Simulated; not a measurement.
Computed with an electronic-structure code on PBE0-D4/def2-TZVP structures; ΔE is electronic, products minus reactants. CCSD(T)/CBS adds triple-zeta CCSD(T) − MP2 to the extrapolated MP2 energy (def2 sets, frozen cores). This one scheme is used for every species. DFT in def2-TZVPP. HSE06 is defined as in plane-wave codes. Each species was taken in one conformer, which may not be the lowest.

`C#COCF` + CH₃SH → `CSCF` + `C#CO`  (substitution at a C–O bond)

`C#COCF`:

Cartesian coordinates in Å:
```
C -0.081 0.215 -2.085
C 0.298 0.360 -0.957
O 0.720 0.526 0.256
C -0.034 -0.190 1.225
F 0.528 0.091 2.412
H -0.403 0.100 -3.091
H -1.070 0.162 1.214
H 0.041 -1.263 1.025
```

CH₃SH:

Z-matrix (Å, degrees):
```
C
S 1 1.806
H 1 1.089 2 111.5
H 1 1.089 2 111.5 3 -123.8
H 1 1.090 2 106.2 3 118.1
H 2 1.342 1 97.1 3 61.9
```

`CSCF`:

Cartesian coordinates in Å:
```
C -0.189 0.663 1.190
S 0.555 -0.865 0.597
C 0.267 -0.688 -1.147
F -1.059 -0.850 -1.498
H 0.322 1.534 0.776
H -1.250 0.696 0.945
H -0.077 0.670 2.274
H 0.854 -1.462 -1.646
H 0.578 0.302 -1.491
```

`C#CO`:

Cartesian coordinates in Å:
```
C -0.462 0.476 0.893
C 0.104 -0.137 0.034
O 0.748 -0.848 -0.845
H -0.967 1.023 1.651
H 0.577 -0.515 -1.734
```

CCSD(T)/CBS gives -0.28 eV.

Another level gave -0.29 eV. Which?
A. HSE06-D4/def2-TZVPP
B. CAM-B3LYP/def2-TZVPP
C. RPA@PBE/def2-TZVPP
D. revPBE-D4/def2-TZVPP

A. HSE06-D4 -0.29, CAM-B3LYP -0.21, revPBE-D4 -0.33, RPA@PBE/def2-TZVPP -0.16 eV.

What do rigid-rotor, harmonic-oscillator terms from PBE0-D4/def2-TZVP frequencies (298.15 K, 1 bar) make of the CCSD(T)/CBS value? (Estimate.)

Computed: ΔZPE = +0.03 eV, ΔH = -0.25 eV, ΔS = -7 J/(mol·K), ΔG = -0.23 eV.

Largest T1 diagnostic among the species: 0.013.

From BLYP to BHLYP (50 % exact exchange), in def2-TZVPP and without D4, ΔE moves by +0.06 eV. In def2-TZVPP, CCSD(T) changes the Hartree–Fock value by −0.14 eV (the triples alone add −0.02 eV) and MP2 changes it by −0.19 eV.

CCSD(T)/CBS has its own doubt, a few kJ/mol and more with outer-core shells, so smaller differences from it don't rank the levels.

Wall times of runs on species here (5 to 9 atoms): revPBE-D4/def2-TZVPP single point (4 runs), 0.3 to 2.6 s each; PBE-D4/def2-TZVPP single point (4 runs), 0.4 to 3.2 s each; PBE0-D4/def2-TZVPP single point (4 runs), 0.35 to 3.5 s each; PBE0-D4/def2-TZVP relaxation (4 runs), 2.7 to 28 s each; CCSD(T)/def2-TZVPP single point (4 runs), 1.4 s to 1.8 min each; PBE0-D4/def2-TZVP vibrational analysis (4 runs), 7.5 s to 2.3 min each. They ran on 2 to 4 threads of various Arm Neoverse and Intel Xeon processors. The hosts were shared, so the times are rough. The program was a development build.
